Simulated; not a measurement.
Input file for the program: U-CCSD(T)/cc-pVTZ on BH, a point of a bond scan (R = 3.946 Å).

Input:
```yaml
crystal:
  periodic: [false, false, false]
  atoms:
    - {symbol: B, position_ang: [-0.00000000, -0.00000000, -0.20550988]}
    - {symbol: H, position_ang: [0.00000000, 0.00000000, 3.74027982]}
basis:
  gaussian:
    orbitals: cc-pVTZ
correlation: {method: ccsd_t, electrons: outside_noble_gas}
scf: {omitted_lower_state_checks: [cluster_reference]}
magnetization: {spin_polarized: true, initial_magnetization: 0}
```

### Question
What total energy does the run end on?

### Answer
-25.0983 hartree (reference determinant -25.0320, T1 diagnostic 0.012). Its determinant has ⟨S²⟩ = 1.01, a mixture of spin states.
